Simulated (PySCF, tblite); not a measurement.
# C4H7NO: diradical character, part 2 of 3

tblite 0.8.0 and PySCF 2.14.0. Atoms count from 0. Earlier steps stand in the parts before.

## 8. Diradical character: wB97X/def2-SVP, geometry of multiplicity 3

The job: settings as JSON, then the geometry in Å.

```
{"job": {"kind": "bs", "xc": "wB97X", "basis": "def2-SVP", "rks": true, "grid": 1}, "charge": 0, "high_spin_multiplicity": 3}
C     -1.532730     0.632062     0.348614
N     -0.600028     1.599432     0.021481
C      0.682705     0.902957     0.007993
C      0.347743    -0.547182    -0.396925
O      1.321572    -1.487577    -0.076590
C     -1.047117    -0.769508     0.248466
H     -0.787167     2.138188    -0.825059
H      1.404857     1.390374    -0.662582
H      1.121050     0.900166     1.024634
H      0.235116    -0.587920    -1.493286
H      1.450869    -1.470171     0.878975
H     -0.924342    -1.254201     1.239094
H     -1.681405    -1.445647    -0.350271
```

Method: wB97X/def2-SVP high-spin, broken-symmetry and restricted single points, gas phase.

What it wrote:

```text
high-spin state, multiplicity 3
final grid: 48328 points
cycle   1  E = -286.1758721220  dE = -2.093e-02  |g| = 4.980e-02  |ddm| = 4.141e-01
cycle   2  E = -286.1773122921  dE = -1.440e-03  |g| = 3.144e-02  |ddm| = 1.168e-01
cycle   3  E = -286.1778666730  dE = -5.544e-04  |g| = 9.232e-03  |ddm| = 4.662e-02
cycle   4  E = -286.1779895794  dE = -1.229e-04  |g| = 4.951e-03  |ddm| = 3.140e-02
cycle   5  E = -286.1780149285  dE = -2.535e-05  |g| = 1.872e-03  |ddm| = 1.244e-02
cycle   6  E = -286.1780239588  dE = -9.030e-06  |g| = 5.911e-04  |ddm| = 1.095e-02
cycle   7  E = -286.1780245465  dE = -5.877e-07  |g| = 2.454e-04  |ddm| = 1.807e-03
cycle   8  E = -286.1780246834  dE = -1.368e-07  |g| = 9.059e-05  |ddm| = 9.376e-04
cycle   9  E = -286.1780247040  dE = -2.059e-08  |g| = 3.933e-05  |ddm| = 3.846e-04
cycle  10  E = -286.1780247067  dE = -2.776e-09  |g| = 2.060e-05  |ddm| = 1.109e-04
converged SCF energy = -286.1780247067

broken-symmetry state, M_S = 0, start: spins of the second site flipped
final grid: 48328 points
cycle   1  E = -286.1711947527  dE = -1.667e-02  |g| = 4.445e-02  |ddm| = 2.974e-01
cycle   2  E = -286.1787869599  dE = -7.592e-03  |g| = 3.171e-02  |ddm| = 1.942e-01
cycle   3  E = -286.1846609394  dE = -5.874e-03  |g| = 2.847e-02  |ddm| = 1.942e-01
cycle   4  E = -286.1887571492  dE = -4.096e-03  |g| = 1.964e-02  |ddm| = 1.679e-01
cycle   5  E = -286.1935701550  dE = -4.813e-03  |g| = 1.198e-02  |ddm| = 2.926e-01
cycle   6  E = -286.1949554599  dE = -1.385e-03  |g| = 6.635e-03  |ddm| = 1.645e-01
cycle   7  E = -286.1952650645  dE = -3.096e-04  |g| = 2.764e-03  |ddm| = 7.681e-02
cycle   8  E = -286.1953333304  dE = -6.827e-05  |g| = 1.963e-03  |ddm| = 4.616e-02
cycle   9  E = -286.1953424788  dE = -9.148e-06  |g| = 1.086e-03  |ddm| = 9.457e-03
cycle  10  E = -286.1953483618  dE = -5.883e-06  |g| = 8.072e-04  |ddm| = 6.826e-03
cycle  11  E = -286.1953532327  dE = -4.871e-06  |g| = 5.862e-04  |ddm| = 8.282e-03
cycle  12  E = -286.1953561453  dE = -2.913e-06  |g| = 2.474e-04  |ddm| = 7.912e-03
cycle  13  E = -286.1953568092  dE = -6.639e-07  |g| = 1.187e-04  |ddm| = 4.166e-03
cycle  14  E = -286.1953569453  dE = -1.361e-07  |g| = 5.534e-05  |ddm| = 2.216e-03
cycle  15  E = -286.1953569599  dE = -1.462e-08  |g| = 2.672e-05  |ddm| = 6.562e-04
cycle  16  E = -286.1953569629  dE = -2.933e-09  |g| = 1.371e-05  |ddm| = 3.321e-04
converged SCF energy = -286.1953569629

<S^2> high spin = 2.0074, broken symmetry = 0.2700
E(HS) - E(BS) = 3803.99 cm-1
J_noodleman = -3803.99 cm-1
J_unprojected = -1902.00 cm-1
J_yamaguchi = -2189.54 cm-1

restricted closed-shell singlet
final grid: 48328 points
cycle   1  E = -286.1919620513  dE = -1.119e-02  |g| = 9.128e-02  |ddm| = 7.404e-01
cycle   2  E = -286.1923868844  dE = -4.248e-04  |g| = 9.161e-02  |ddm| = 1.799e-01
cycle   3  E = -286.1941434828  dE = -1.757e-03  |g| = 8.042e-03  |ddm| = 8.459e-02
cycle   4  E = -286.1941894924  dE = -4.601e-05  |g| = 4.576e-03  |ddm| = 3.431e-02
cycle   5  E = -286.1942068004  dE = -1.731e-05  |g| = 1.820e-03  |ddm| = 1.723e-02
cycle   6  E = -286.1942123449  dE = -5.545e-06  |g| = 9.448e-04  |ddm| = 1.023e-02
cycle   7  E = -286.1942149699  dE = -2.625e-06  |g| = 5.786e-04  |ddm| = 7.717e-03
cycle   8  E = -286.1942158621  dE = -8.922e-07  |g| = 3.038e-04  |ddm| = 5.368e-03
cycle   9  E = -286.1942160661  dE = -2.039e-07  |g| = 1.431e-04  |ddm| = 2.952e-03
cycle  10  E = -286.1942160880  dE = -2.197e-08  |g| = 4.963e-05  |ddm| = 8.201e-04
cycle  11  E = -286.1942160911  dE = -3.026e-09  |g| = 1.419e-05  |ddm| = 3.574e-04
converged SCF energy = -286.1942160911
```

Wall time 51 s (1 thread of Intel Xeon at 2.50GHz, shared host); peak memory 0.54 GiB.

J and the spin gap of this run are not to be taken as properties: the broken-symmetry state has ⟨S²⟩ 0.27 where antiparallel sites give about 1.0, so the electrons meant to stay apart are largely paired.

In short:

| quantity | value |
| --- | --- |
| closed shell less high spin | -10.2 kcal/mol |

## 9. Diradical character: B3LYP/def2-SVP, geometry of multiplicity 3

The job, as its differences from that of step 8:

```diff
@@ -1,2 +1,2 @@
-{"job": {"kind": "bs", "xc": "wB97X", "basis": "def2-SVP", "rks": true, "grid": 1}, "charge": 0, "high_spin_multiplicity": 3}
+{"job": {"kind": "bs", "xc": "B3LYP", "basis": "def2-SVP", "rks": true, "grid": 1}, "charge": 0, "high_spin_multiplicity": 3}
 C     -1.532730     0.632062     0.348614
```

With the program's defaults for keys left out, this is: B3LYP/def2-SVP high-spin, broken-symmetry and restricted single points, gas phase.

What it wrote:

```text
high-spin state, multiplicity 3
final grid: 48328 points
cycle   1  E = -286.2415604907  dE = -2.877e-02  |g| = 8.080e-02  |ddm| = 6.666e-01
cycle   2  E = -286.2406975400  dE =  8.630e-04  |g| = 9.519e-02  |ddm| = 2.381e-01
cycle   3  E = -286.2453507963  dE = -4.653e-03  |g| = 1.181e-02  |ddm| = 1.142e-01
cycle   4  E = -286.2454116203  dE = -6.082e-05  |g| = 5.911e-03  |ddm| = 1.729e-02
cycle   5  E = -286.2454356645  dE = -2.404e-05  |g| = 1.585e-03  |ddm| = 1.381e-02
cycle   6  E = -286.2454374329  dE = -1.768e-06  |g| = 6.163e-04  |ddm| = 5.797e-03
cycle   7  E = -286.2454376680  dE = -2.351e-07  |g| = 2.682e-04  |ddm| = 1.252e-03
cycle   8  E = -286.2454377158  dE = -4.785e-08  |g| = 4.127e-05  |ddm| = 5.694e-04
cycle   9  E = -286.2454377170  dE = -1.124e-09  |g| = 2.615e-05  |ddm| = 1.204e-04
converged SCF energy = -286.2454377170

broken-symmetry state, M_S = 0, start: spins of the second site flipped
final grid: 48328 points
cycle   1  E = -286.2528766784  dE = -2.600e-02  |g| = 5.682e-02  |ddm| = 6.673e-01
cycle   2  E = -286.2590436330  dE = -6.167e-03  |g| = 4.428e-02  |ddm| = 3.213e-01
cycle   3  E = -286.2612615511  dE = -2.218e-03  |g| = 3.487e-02  |ddm| = 1.410e-01
cycle   4  E = -286.2630674305  dE = -1.806e-03  |g| = 1.332e-02  |ddm| = 1.222e-01
cycle   5  E = -286.2643322087  dE = -1.265e-03  |g| = 8.022e-03  |ddm| = 2.088e-01
cycle   6  E = -286.2644444540  dE = -1.122e-04  |g| = 3.872e-03  |ddm| = 5.025e-02
cycle   7  E = -286.2644631125  dE = -1.866e-05  |g| = 2.023e-03  |ddm| = 1.157e-02
cycle   8  E = -286.2644776639  dE = -1.455e-05  |g| = 1.219e-03  |ddm| = 1.393e-02
cycle   9  E = -286.2644844920  dE = -6.828e-06  |g| = 6.258e-04  |ddm| = 1.289e-02
cycle  10  E = -286.2644876290  dE = -3.137e-06  |g| = 3.319e-04  |ddm| = 1.030e-02
cycle  11  E = -286.2644879095  dE = -2.805e-07  |g| = 1.297e-04  |ddm| = 2.604e-03
cycle  12  E = -286.2644879893  dE = -7.978e-08  |g| = 6.267e-05  |ddm| = 2.064e-03
cycle  13  E = -286.2644879925  dE = -3.221e-09  |g| = 4.702e-05  |ddm| = 3.567e-04
converged SCF energy = -286.2644879925

<S^2> high spin = 2.0051, broken symmetry = 0.3104
E(HS) - E(BS) = 4181.05 cm-1
J_noodleman = -4181.05 cm-1
J_unprojected = -2090.53 cm-1
J_yamaguchi = -2467.09 cm-1

restricted closed-shell singlet
final grid: 48328 points
cycle   1  E = -286.2550843861  dE = -5.928e-03  |g| = 1.761e-01  |ddm| = 1.150e+00
cycle   2  E = -286.2378308931  dE =  1.725e-02  |g| = 3.265e-01  |ddm| = 6.333e-01
cycle   3  E = -286.2626607518  dE = -2.483e-02  |g| = 3.118e-02  |ddm| = 3.541e-01
cycle   4  E = -286.2629006347  dE = -2.399e-04  |g| = 6.489e-03  |ddm| = 6.324e-02
cycle   5  E = -286.2629096573  dE = -9.023e-06  |g| = 1.938e-03  |ddm| = 8.542e-03
cycle   6  E = -286.2629104445  dE = -7.873e-07  |g| = 5.523e-04  |ddm| = 3.037e-03
cycle   7  E = -286.2629105097  dE = -6.516e-08  |g| = 1.594e-04  |ddm| = 8.573e-04
cycle   8  E = -286.2629105158  dE = -6.067e-09  |g| = 6.258e-05  |ddm| = 3.255e-04
converged SCF energy = -286.2629105158
```

It took 37 s on 1 thread of Intel Xeon at 2.50GHz, shared host; peak memory 0.54 GiB.

J and the spin gap of this run are not to be taken as properties: the broken-symmetry state has ⟨S²⟩ 0.31 where antiparallel sites give about 1.0, so the electrons meant to stay apart are largely paired.

From this job:

| quantity | value |
| --- | --- |
| closed shell less high spin | -11.0 kcal/mol |

## 10. Diradical character: CASSCF and SC-NEVPT2/cc-pVDZ (2,2), geometry of multiplicity 3

The job, as its differences from that of step 9:

```diff
@@ -1,2 +1,2 @@
-{"job": {"kind": "bs", "xc": "B3LYP", "basis": "def2-SVP", "rks": true, "grid": 1}, "charge": 0, "high_spin_multiplicity": 3}
+{"job": {"kind": "cas", "basis": "cc-pVDZ", "active": "natural", "max": 6, "thr": 0.02, "x2c": false, "orbitals": "low"}, "charge": 0, "high_spin_multiplicity": 3}
 C     -1.532730     0.632062     0.348614
```

Method: CASSCF and SC-NEVPT2/cc-pVDZ spin states, gas phase.

What it wrote:

```text
start orbitals: natural orbitals of the high-spin HF determinant (converged)
active space: 2 electrons in 2 orbitals, 22 closed; orbitals optimised for multiplicities 1
macro   0  E = -284.7441849345  dE =  0.000e+00  |g| = 3.951e-01
macro   1  E = -284.7622552481  dE = -1.807e-02  |g| = 1.015e-01
macro   2  E = -284.7657268639  dE = -3.472e-03  |g| = 7.066e-02
macro   3  E = -284.7667778573  dE = -1.051e-03  |g| = 3.761e-02
macro   4  E = -284.7670342314  dE = -2.564e-04  |g| = 1.390e-02
macro   5  E = -284.7670727358  dE = -3.850e-05  |g| = 7.666e-03
macro   6  E = -284.7670850758  dE = -1.234e-05  |g| = 4.554e-03
macro   7  E = -284.7670894063  dE = -4.331e-06  |g| = 2.653e-03
macro   8  E = -284.7670914968  dE = -2.090e-06  |g| = 1.703e-03
macro   9  E = -284.7670925486  dE = -1.052e-06  |g| = 1.111e-03
macro  10  E = -284.7670929626  dE = -4.141e-07  |g| = 6.511e-04
macro  11  E = -284.7670931359  dE = -1.732e-07  |g| = 4.389e-04
macro  12  E = -284.7670932213  dE = -8.541e-08  |g| = 3.517e-04
macro  13  E = -284.7670932665  dE = -4.523e-08  |g| = 2.369e-04
CASSCF converged, mean energy = -284.7670932665
2S+1 = 3  root 0  E(CAS) = -284.61535021  E(NEVPT2) = -285.54470851  occupations 1.000 1.000
2S+1 = 1  root 0  E(CAS) = -284.76709327  E(NEVPT2) = -285.62106429  occupations 1.942 0.058
2S+1 = 1  root 1  E(CAS) = -284.41392147  E(NEVPT2) = -285.48817417  occupations 1.048 0.952
2S+1 = 1  root 2  E(CAS) = -284.16456712  E(NEVPT2) = -285.30887931  occupations 1.943 0.057
D(spin-spin) = -1.0253 cm-1, E/D = 0.132
D(spin-orbit) = -0.0032 cm-1, D(total) = -1.0237 cm-1, E/D = 0.130
```

It took 16 s on 1 thread of Intel Xeon at 2.50GHz, shared host; peak memory 0.54 GiB.

J and the spin gap of this run are not to be taken as properties: the orbitals were optimised for multiplicity 1 alone, so the other state lies too high.

## 11. Diradical character: CASSCF and SC-NEVPT2/def2-SVP (2,2), geometry of multiplicity 3

The job, as its differences from that of step 10:

```diff
@@ -1,2 +1,2 @@
-{"job": {"kind": "cas", "basis": "cc-pVDZ", "active": "natural", "max": 6, "thr": 0.02, "x2c": false, "orbitals": "low"}, "charge": 0, "high_spin_multiplicity": 3}
+{"job": {"kind": "cas", "basis": "def2-SVP", "active": "natural", "max": 8, "conv": 0.001}, "charge": 0, "high_spin_multiplicity": 3}
 C     -1.532730     0.632062     0.348614
```

With the program's defaults for keys left out, this is: CASSCF and SC-NEVPT2/def2-SVP spin states, gas phase.

What it wrote:

```text
start orbitals: natural orbitals of the high-spin HF determinant (converged)
active space: 2 electrons in 2 orbitals, 22 closed; orbitals optimised for multiplicities 3 1
macro   0  E = -284.5129781241  dE =  0.000e+00  |g| = 2.032e-01
macro   1  E = -284.5172120130  dE = -4.234e-03  |g| = 5.318e-02
macro   2  E = -284.5176576266  dE = -4.456e-04  |g| = 2.541e-02
macro   3  E = -284.5177146796  dE = -5.705e-05  |g| = 7.434e-03
macro   4  E = -284.5177241178  dE = -9.438e-06  |g| = 3.005e-03
macro   5  E = -284.5177255718  dE = -1.454e-06  |g| = 1.250e-03
macro   6  E = -284.5177257350  dE = -1.631e-07  |g| = 3.602e-04
CASSCF converged, mean energy = -284.5177257350
2S+1 = 3  root 0  E(CAS) = -284.51627688  E(NEVPT2) = -285.36953494  occupations 1.000 1.000
2S+1 = 1  root 0  E(CAS) = -284.51917459  E(NEVPT2) = -285.38251090  occupations 1.909 0.091
2S+1 = 1  root 1  E(CAS) = -284.42059868  E(NEVPT2) = -285.30867300  occupations 1.136 0.864
2S+1 = 1  root 2  E(CAS) = -284.28655577  E(NEVPT2) = -285.18348487  occupations 1.913 0.087
D(spin-spin) = 0.6581 cm-1, E/D = 0.165
D(spin-orbit) = -0.0544 cm-1, D(total) = 0.6042 cm-1, E/D = 0.179
```

Run time: 14 s. Hardware: 1 thread of Intel Xeon at 2.50GHz, shared host; peak memory 0.54 GiB.

From this job:

| quantity | value |
| --- | --- |
| low less high spin (NEVPT2) | -8.1 kcal/mol |
| diradical index y0 | 0.09 |
| zero-field D | 0.604 cm⁻¹ |

## 12. Diradical character: CASSCF and SC-NEVPT2/def2-SVP (2,2), geometry of multiplicity 1

The job: settings as JSON, then the geometry in Å.

```
{"job": {"kind": "cas", "basis": "def2-SVP", "active": "magnetic"}, "charge": 0, "high_spin_multiplicity": 3}
C     -1.651199     0.648337     0.108002
N     -0.616071     1.439687    -0.053342
C      0.724585     0.861253    -0.144690
C      0.403007    -0.618235    -0.403826
O      1.336825    -1.522960     0.103678
C     -1.033590    -0.728197     0.138431
H     -0.728768     2.450096    -0.067634
H      1.321326     1.337215    -0.937028
H      1.273500     0.977441     0.808517
H      0.387244    -0.788769    -1.492720
H      1.242505    -1.544021     1.062620
H     -1.018560    -1.023833     1.208441
H     -1.649681    -1.487041    -0.365907
```

With the program's defaults for keys left out, this is: CASSCF and SC-NEVPT2/def2-SVP spin states, gas phase.

What it wrote:

```text
start orbitals: natural orbitals of the high-spin HF determinant (converged)
active space: 2 electrons in 2 orbitals, 22 closed; orbitals optimised for multiplicities 3 1
macro   0  E = -284.5282052338  dE =  0.000e+00  |g| = 2.330e-01
macro   1  E = -284.5330012315  dE = -4.796e-03  |g| = 8.354e-02
macro   2  E = -284.5336022971  dE = -6.011e-04  |g| = 2.876e-02
macro   3  E = -284.5336553693  dE = -5.307e-05  |g| = 6.166e-03
macro   4  E = -284.5336607934  dE = -5.424e-06  |g| = 2.729e-03
macro   5  E = -284.5336617021  dE = -9.088e-07  |g| = 9.762e-04
macro   6  E = -284.5336618202  dE = -1.180e-07  |g| = 3.152e-04
macro   7  E = -284.5336618310  dE = -1.083e-08  |g| = 1.349e-04
CASSCF converged, mean energy = -284.5336618310
2S+1 = 3  root 0  E(CAS) = -284.49489422  E(NEVPT2) = -285.34792688  occupations 1.000 1.000
2S+1 = 1  root 0  E(CAS) = -284.57242944  E(NEVPT2) = -285.44063868  occupations 1.962 0.038
2S+1 = 1  root 1  E(CAS) = -284.38878105  E(NEVPT2) = -285.28059441  occupations 1.010 0.990
2S+1 = 1  root 2  E(CAS) = -284.18400197  E(NEVPT2) = -285.08394230  occupations 1.962 0.038
D(spin-spin) = 0.6105 cm-1, E/D = 0.232
D(spin-orbit) = -0.0043 cm-1, D(total) = 0.6063 cm-1, E/D = 0.234
```

It took 16 s on 1 thread of Intel Xeon at 2.50GHz, shared host; peak memory 0.54 GiB.

In short:

| quantity | value |
| --- | --- |
| low less high spin (NEVPT2) | -58.2 kcal/mol |
| diradical index y0 | 0.04 |
| zero-field D | 0.606 cm⁻¹ |

## 13. Diradical character: CASSCF and SC-NEVPT2/def2-SVP (2,2), geometry of multiplicity 1

The job, as its differences from that of step 12:

```diff
@@ -1,2 +1,2 @@
-{"job": {"kind": "cas", "basis": "def2-SVP", "active": "magnetic"}, "charge": 0, "high_spin_multiplicity": 3}
+{"job": {"kind": "cas", "basis": "def2-SVP", "active": "natural", "max": 6, "thr": 0.006, "orbitals": "low"}, "charge": 0, "high_spin_multiplicity": 3}
 C     -1.651199     0.648337     0.108002
```

With the program's defaults for keys left out, this is: CASSCF and SC-NEVPT2/def2-SVP spin states, gas phase.

What it wrote:

```text
start orbitals: natural orbitals of the high-spin HF determinant (converged)
active space: 2 electrons in 2 orbitals, 22 closed; orbitals optimised for multiplicities 1
macro   0  E = -284.5576807098  dE =  0.000e+00  |g| = 4.652e-01
macro   1  E = -284.5776186118  dE = -1.994e-02  |g| = 1.697e-01
macro   2  E = -284.5809512049  dE = -3.333e-03  |g| = 8.230e-02
macro   3  E = -284.5814513622  dE = -5.002e-04  |g| = 2.619e-02
macro   4  E = -284.5815114927  dE = -6.013e-05  |g| = 9.957e-03
macro   5  E = -284.5815201626  dE = -8.670e-06  |g| = 4.066e-03
macro   6  E = -284.5815224793  dE = -2.317e-06  |g| = 1.984e-03
macro   7  E = -284.5815228286  dE = -3.494e-07  |g| = 9.538e-04
macro   8  E = -284.5815229750  dE = -1.463e-07  |g| = 5.309e-04
macro   9  E = -284.5815230622  dE = -8.725e-08  |g| = 5.484e-04
macro  10  E = -284.5815236728  dE = -6.106e-07  |g| = 1.806e-03
macro  11  E = -284.5815267376  dE = -3.065e-06  |g| = 8.445e-03
macro  12  E = -284.5813237676  step rejected
macro  13  E = -284.5815253693  step rejected
macro  14  E = -284.5815278288  dE = -1.091e-06  |g| = 1.105e-02
macro  15  E = -284.5815283306  dE = -5.018e-07  |g| = 1.961e-02
macro  16  E = -284.5815374575  dE = -9.127e-06  |g| = 1.560e-02
macro  17  E = -284.5815653613  dE = -2.790e-05  |g| = 6.350e-03
macro  18  E = -284.5815787762  dE = -1.341e-05  |g| = 4.859e-03
macro  19  E = -284.5815884929  dE = -9.717e-06  |g| = 4.651e-03
macro  20  E = -284.5816025915  dE = -1.410e-05  |g| = 5.397e-03
macro  21  E = -284.5816189556  dE = -1.636e-05  |g| = 7.563e-03
macro  22  E = -284.5816374130  dE = -1.846e-05  |g| = 9.008e-03
macro  23  E = -284.5816547508  dE = -1.734e-05  |g| = 7.185e-03
macro  24  E = -284.5816693104  dE = -1.456e-05  |g| = 3.804e-03
macro  25  E = -284.5816727089  dE = -3.398e-06  |g| = 2.223e-03
macro  26  E = -284.5816741664  dE = -1.458e-06  |g| = 9.922e-04
macro  27  E = -284.5816743440  dE = -1.776e-07  |g| = 4.230e-04
macro  28  E = -284.5816743941  dE = -5.007e-08  |g| = 1.882e-04
CASSCF converged, mean energy = -284.5816743941
2S+1 = 3  root 0  E(CAS) = -284.31859397  E(NEVPT2) = -285.28049608  occupations 1.000 1.000
2S+1 = 1  root 0  E(CAS) = -284.58167439  E(NEVPT2) = -285.43727712  occupations 1.966 0.034
2S+1 = 1  root 1  E(CAS) = -284.10674977  E(NEVPT2) = -285.23053084  occupations 1.023 0.977
2S+1 = 1  root 2  E(CAS) = -283.76673527  E(NEVPT2) = -284.99933512  occupations 1.966 0.034
D(spin-spin) = -0.8436 cm-1, E/D = 0.097
D(spin-orbit) = -0.0002 cm-1, D(total) = -0.8435 cm-1, E/D = 0.096
```

Run time: 11 s. Hardware: 1 thread of Intel Xeon at 2.50GHz, shared host; peak memory 0.54 GiB.

J and the spin gap of this run are not to be taken as properties: the orbitals were optimised for multiplicity 1 alone, so the other state lies too high.

(Continued in part 3 of 3.)
